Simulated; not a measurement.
# SiO2: energies up the ladder

Wanted for SiO2: energies up the ladder.

Computed with an electronic-structure code (the levels named in each step, unless a step's input says otherwise).

### 1 Starting point

Bond lengths: O1–Si2 1.491 Å, Si2–O3 1.491 Å. Angles: O1–Si2–O3 180.0°.

Structure file:

```xyz
3

O     0.0000    0.0000   -1.4911
Si    0.0000    0.0000    0.0000
O     0.0000    0.0000    1.4911
```

### 2 A rough first relaxation, PBE-D4/def2-SVP

input.yaml

```yaml
crystal:
  periodic: [false, false, false]
  atoms:
    - { symbol: O, position_ang: [0.0, 0.0, -1.49109] }
    - { symbol: Si, position_ang: [0.0, 0.0, 3.0e-05] }
    - { symbol: O, position_ang: [0.0, 0.0, 1.49106] }
basis:
  gaussian: { orbitals: def2-SVP }
hamiltonian:
  xc: pbe
  dispersion: d4
relax:
  f_tol: 0.03
  max_steps: 200
```

On the command line:

```console
$ dft run input.yaml --threads 2 --pin off --max-ram 5120MiB --backend cpu --events-out ev --progress --plain --runs-dir out
```

What it wrote (excerpt; [...] marks lines left out):

```text
Warning: RAYON_NUM_THREADS=2 ignored (pool sized by the plan → 2); use --threads N
[...]
Functional definition: PBE
[...]
482 factors; their error is unknown
[...]
mean field -11957.39846809 eV, -439.4262886865 hartree, gradient 5.3e-5 eV, S^2 0.000000; 0 other end points of the search recorded, 0 dependent functions left out
[...]
reference -11957.39848951 eV, -439.4262894738 hartree; 15, 15 occupied and 31, 31 virtual orbitals, 482 factors
relax step   1: F+E_penalty+E_count = -11957.44523654 eV  Δ(F+E_penalty+E_count) = +0.000e0 eV  max|allowed force component| = 3.017e0 eV/Å  Δτ_max = 0.0000 Å  (24 SCF iters, accepted)
[...]
relax step   3: F+E_penalty+E_count = -11957.58687510 eV  Δ(F+E_penalty+E_count) = -3.274e-2 eV  max|allowed force component| = 1.227e-1 eV/Å  Δτ_max = 0.0221 Å  (24 SCF iters, accepted)
[...]
relax step   4: F+E_penalty+E_count = -11957.58715619 eV  Δ(F+E_penalty+E_count) = -2.811e-4 eV  max|allowed force component| = 1.880e-3 eV/Å  Δτ_max = 0.0023 Å  (24 SCF iters, accepted)
482 factors; their error is unknown
mean field -11957.54102512 eV, -439.4315275607 hartree, gradient 8.0e-6 eV, S^2 0.000000; 1 other end points of the search recorded, 0 dependent functions left out
[...]
reference -11957.54104649 eV, -439.4315283459 hartree; 15, 15 occupied and 31, 31 virtual orbitals, 482 factors
Total energy: -11957.58717755 eV, -439.4332236314 hartree
Atom 0 at     0.000000     0.000000    -1.540480 Å, force     0.000000    -0.000000     0.001880 eV/Å
Atom 1 at    -0.000000    -0.000000     0.000000 Å, force    -0.000000     0.000000    -0.000001 eV/Å
Atom 2 at     0.000000     0.000000     1.540480 Å, force     0.000000    -0.000000    -0.001879 eV/Å
Dipole moment:    -0.000000     0.000000    -0.000000 e Å
```

Wall time 2.8 s (2 threads of Intel Xeon at 2.70GHz, shared host); peak memory 0.1 GiB.

Relaxation path:

```csv
step,E - E(step 1) (eV),largest force component (eV/Å)
1,0.0000,3.0170
2,-0.1089,1.3866
3,-0.1416,0.1227
4,-0.1419,0.0019
```

Step 1 is the start.

Before: Bond lengths: O1–Si2 1.491 Å, Si2–O3 1.491 Å. Angles: O1–Si2–O3 180.0°.

After: Bond lengths: O1–Si2 1.540 Å, Si2–O3 1.540 Å. Angles: O1–Si2–O3 180.0°.

### 3 Relaxation, PBE0-D4/def2-TZVPP

input.yaml

```yaml
crystal:
  periodic: [false, false, false]
  atoms:
    - { symbol: O, position_ang: [0.0, 0.0, -1.54047963] }
    - { symbol: Si, position_ang: [0.0, 0.0, 1.0e-08] }
    - { symbol: O, position_ang: [0.0, 0.0, 1.54047963] }
basis:
  gaussian: { orbitals: def2-TZVPP }
hamiltonian:
  xc: pbe0
  dispersion: d4
relax:
  f_tol: 0.002
  max_steps: 150
```

On the command line:

```console
$ dft run input.yaml --threads 2 --pin off --max-ram 5120MiB --backend cpu --events-out ev --progress --plain --runs-dir out
```

What it wrote (excerpt; [...] marks lines left out):

```text
Warning: RAYON_NUM_THREADS=2 ignored (pool sized by the plan → 2); use --threads N
[...]
Functional definition: PBE0
[...]
593 factors; their error is unknown
[...]
mean field -11965.85807998 eV, -439.7371736895 hartree, gradient 4.4e-5 eV, S^2 0.000000; 0 other end points of the search recorded, 0 dependent functions left out
[...]
reference -11965.85810190 eV, -439.7371744949 hartree; 15, 15 occupied and 89, 89 virtual orbitals, 593 factors
relax step   1: F+E_penalty+E_count = -11965.89632803 eV  Δ(F+E_penalty+E_count) = +0.000e0 eV  max|allowed force component| = 1.894e0 eV/Å  Δτ_max = 0.0000 Å  (28 SCF iters, accepted)
[...]
relax step   3: F+E_penalty+E_count = -11965.96405352 eV  Δ(F+E_penalty+E_count) = -1.564e-2 eV  max|allowed force component| = 7.626e-2 eV/Å  Δτ_max = 0.0176 Å  (29 SCF iters, accepted)
[...]
relax step   4: F+E_penalty+E_count = -11965.96414922 eV  Δ(F+E_penalty+E_count) = -9.570e-5 eV  max|allowed force component| = 1.852e-3 eV/Å  Δτ_max = 0.0012 Å  (30 SCF iters, accepted)
593 factors; their error is unknown
mean field -11965.92557106 eV, -439.7396539409 hartree, gradient 1.9e-5 eV, S^2 0.000000; 1 other end points of the search recorded, 0 dependent functions left out
[...]
reference -11965.92559301 eV, -439.7396547473 hartree; 15, 15 occupied and 89, 89 virtual orbitals, 593 factors
Total energy: -11965.96417116 eV, -439.7410724683 hartree
Atom 0 at    -0.000000    -0.000000    -1.505829 Å, force    -0.000000    -0.000000    -0.001852 eV/Å
Atom 1 at     0.000000     0.000000     0.000000 Å, force     0.000000     0.000000     0.000000 eV/Å
Atom 2 at    -0.000000    -0.000000     1.505829 Å, force    -0.000000    -0.000000     0.001852 eV/Å
Dipole moment:     0.000000    -0.000000     0.000000 e Å
```

It took 6.2 s on 2 threads of Intel Xeon at 2.70GHz, shared host; peak memory 0.16 GiB.

The steps of the relaxation:

| step | E - E(step 1) (eV) | largest force component (eV/Å) |
| --- | --- | --- |
| 1 | 0.0000 | 1.8940 |
| 2 | -0.0521 | 0.9453 |
| 3 | -0.0677 | 0.0763 |
| 4 | -0.0678 | 0.0019 |

Step 1 is the start.

Before: Bond lengths: O1–Si2 1.540 Å, Si2–O3 1.540 Å. Angles: O1–Si2–O3 180.0°.

After: Bond lengths: O1–Si2 1.506 Å, Si2–O3 1.506 Å. Angles: O1–Si2–O3 180.0°.

### 4 Frequencies, PBE0-D4/def2-TZVPP

input.yaml

```yaml
crystal:
  periodic: [false, false, false]
  atoms:
    - { symbol: O, position_ang: [0.0, 0.0, -1.50582881] }
    - { symbol: Si, position_ang: [0.0, 0.0, 1.0e-08] }
    - { symbol: O, position_ang: [0.0, 0.0, 1.50582881] }
basis:
  gaussian: { orbitals: def2-TZVPP }
hamiltonian:
  xc: pbe0
  dispersion: d4
phonons: {}
```

On the command line:

```console
$ dft run input.yaml --threads 2 --pin off --max-ram 5120MiB --backend cpu --events-out ev --progress --plain --runs-dir out
```

What it wrote (excerpt; [...] marks lines left out):

```text
Warning: RAYON_NUM_THREADS=2 ignored (pool sized by the plan → 2); use --threads N
[...]
Functional definition: PBE0
[...]
593 factors; their error is unknown
[...]
mean field -11965.92557106 eV, -439.7396539409 hartree, gradient 4.2e-5 eV, S^2 0.000000; 0 other end points of the search recorded, 0 dependent functions left out
[...]
reference -11965.92559301 eV, -439.7396547473 hartree; 15, 15 occupied and 89, 89 virtual orbitals, 593 factors
[...]
593 factors; their error is unknown
mean field -11965.92556730 eV, -439.7396538025 hartree, gradient 7.0e-7 eV, S^2 0.000000; 0 other end points of the search recorded, 0 dependent functions left out
[...]
reference -11965.92558924 eV, -439.7396546089 hartree; 15, 15 occupied and 89, 89 virtual orbitals, 593 factors
[...]
593 factors; their error is unknown
[...]
593 factors; their error is unknown
mean field -11965.92520185 eV, -439.7396403724 hartree, gradient 7.3e-7 eV, S^2 0.000000; 0 other end points of the search recorded, 0 dependent functions left out
[...]
reference -11965.92522379 eV, -439.7396411789 hartree; 15, 15 occupied and 89, 89 virtual orbitals, 593 factors
[...]
593 factors; their error is unknown
mean field -11965.92520185 eV, -439.7396403727 hartree, gradient 7.2e-7 eV, S^2 0.000000; 0 other end points of the search recorded, 0 dependent functions left out
[...]
reference -11965.92522380 eV, -439.7396411791 hartree; 15, 15 occupied and 89, 89 virtual orbitals, 593 factors
Total energy: -11965.96417116 eV, -439.7410724683 hartree
Atom 0 at     0.000000     0.000000    -1.505829 Å, force    -0.000000    -0.000000    -0.001848 eV/Å
Atom 1 at     0.000000     0.000000     0.000000 Å, force     0.000000     0.000000     0.000000 eV/Å
Atom 2 at     0.000000     0.000000     1.505829 Å, force    -0.000000    -0.000000     0.001848 eV/Å
Dipole moment:    -0.000000    -0.000000    -0.000000 e Å
Vibrations: 296.45 296.45 1014.14 1465.52 cm⁻¹, zero-point energy 0.190475 eV
```

Wall time 13 s (2 threads of Intel Xeon at 2.70GHz, shared host); peak memory 0.16 GiB.

Harmonic frequencies (cm⁻¹; negative: imaginary): 296, 296, 1014, 1466.

### 5 Single point, PBE-D4/def2-TZVPP

input.yaml: that of step 4 with these lines changed.

```diff
@@ -9,4 +9,3 @@
 hamiltonian:
-  xc: pbe0
+  xc: pbe
   dispersion: d4
-phonons: {}
```

On the command line:

```console
$ dft run input.yaml --threads 2 --pin off --max-ram 5120MiB --backend cpu --events-out ev --progress --plain --runs-dir out
```

What it wrote:

```text
Warning: RAYON_NUM_THREADS=2 ignored (pool sized by the plan → 2); use --threads N
Engine: dft, x86_64-unknown-linux-gnu
Functional definition: PBE
  parameter kappa = 0.804
  parameter beta = 0.06672455060314922
  exchange = pbe_x(kappa = kappa, mu = beta*pi^2/3)
  correlation = pbe_c(beta = beta)
590 factors; their error is unknown
mean field evaluation 1: about -11949.0890 eV, gradient 9.8e1 eV
mean field evaluation 2: about -11847.1325 eV, gradient 2.2e2 eV
mean field evaluation 4: about -11965.6665 eV, gradient 8.5e0 eV
mean field evaluation 8: about -11965.8031 eV, gradient 1.2e-1 eV
mean field evaluation 16: about -11965.7872 eV, gradient 1.1e-5 eV
mean field -11965.78718655 eV, -439.7345684038 hartree, gradient 1.1e-5 eV, S^2 0.000000; 0 other end points of the search recorded, 0 dependent functions left out
reference -11965.78721589 eV, -439.7345694822 hartree; 15, 15 occupied and 89, 89 virtual orbitals, 590 factors
Total energy: -11965.83379426 eV, -439.7362812056 hartree
```

Wall time 0.97 s (2 threads of Intel Xeon at 2.70GHz, shared host); peak memory 0.11 GiB.

### 6 Single point, r2SCAN-D4/def2-TZVPP

input.yaml: that of step 5 with these lines changed.

```diff
@@ -9,3 +9,3 @@
 hamiltonian:
-  xc: pbe
+  xc: r2scan
   dispersion: d4
```

On the command line:

```console
$ dft run input.yaml --threads 2 --pin off --max-ram 5120MiB --backend cpu --events-out ev --progress --plain --runs-dir out
```

What it wrote:

```text
Warning: RAYON_NUM_THREADS=2 ignored (pool sized by the plan → 2); use --threads N
Engine: dft, x86_64-unknown-linux-gnu
Functional definition: r2SCAN
  parameter k0 = 0.174
  parameter k1 = 0.065
  parameter a1 = 4.9479
  exchange = r2scan_x(k0 = k0, k1 = k1, a1 = a1)
  correlation = r2scan_c
590 factors; their error is unknown
mean field evaluation 1: about -11956.6086 eV, gradient 9.1e1 eV
mean field evaluation 2: about -11880.8498 eV, gradient 2.0e2 eV
mean field evaluation 4: about -11971.0862 eV, gradient 5.7e0 eV
mean field evaluation 8: about -11971.1267 eV, gradient 1.3e-1 eV
mean field evaluation 16: about -11971.1268 eV, gradient 1.8e-5 eV
mean field -11971.12676634 eV, -439.9307943420 hartree, gradient 1.8e-5 eV, S^2 0.000000; 0 other end points of the search recorded, 0 dependent functions left out
reference -11971.12677520 eV, -439.9307946674 hartree; 15, 15 occupied and 89, 89 virtual orbitals, 590 factors
Total energy: -11971.13679049 eV, -439.9311627226 hartree
```

Wall time 1.6 s (2 threads of Intel Xeon at 2.70GHz, shared host); peak memory 0.12 GiB.

### 7 Single point, B3LYP-D4/def2-TZVPP

input.yaml: that of step 6 with these lines changed.

```diff
@@ -9,3 +9,3 @@
 hamiltonian:
-  xc: r2scan
+  xc: { name: B3LYP }
   dispersion: d4
```

On the command line:

```console
$ dft run input.yaml --threads 2 --pin off --max-ram 5120MiB --backend cpu --events-out ev --progress --plain --runs-dir out
```

What it wrote:

```text
Warning: RAYON_NUM_THREADS=2 ignored (pool sized by the plan → 2); use --threads N
Engine: dft, x86_64-unknown-linux-gnu
Functional definition: B3LYP
  parameter a0 = 0.2
  parameter ax = 0.72
  parameter ac = 0.81
  exchange = (1 - a0 - ax)*slater_x + ax*b88_x + a0*exact_x
  correlation = (1 - ac)*vwn_rpa_c + ac*lyp_c
593 factors; their error is unknown
mean field evaluation 1: about -11960.2645 eV, gradient 9.0e1 eV
mean field evaluation 2: about -11897.1623 eV, gradient 1.9e2 eV
mean field evaluation 4: about -11974.1824 eV, gradient 3.8e0 eV
mean field evaluation 8: about -11974.2059 eV, gradient 3.2e-2 eV
mean field evaluation 16: about -11974.2244 eV, gradient 1.8e-5 eV
mean field -11974.22438452 eV, -440.0446297103 hartree, gradient 1.8e-5 eV, S^2 0.000000; 0 other end points of the search recorded, 0 dependent functions left out
reference -11974.22456847 eV, -440.0446364702 hartree; 15, 15 occupied and 89, 89 virtual orbitals, 593 factors
Total energy: -11974.30124622 eV, -440.0474543257 hartree
```

Wall time 1.2 s (2 threads of Intel Xeon at 2.70GHz, shared host); peak memory 0.15 GiB.

[end of part 1 of 2]
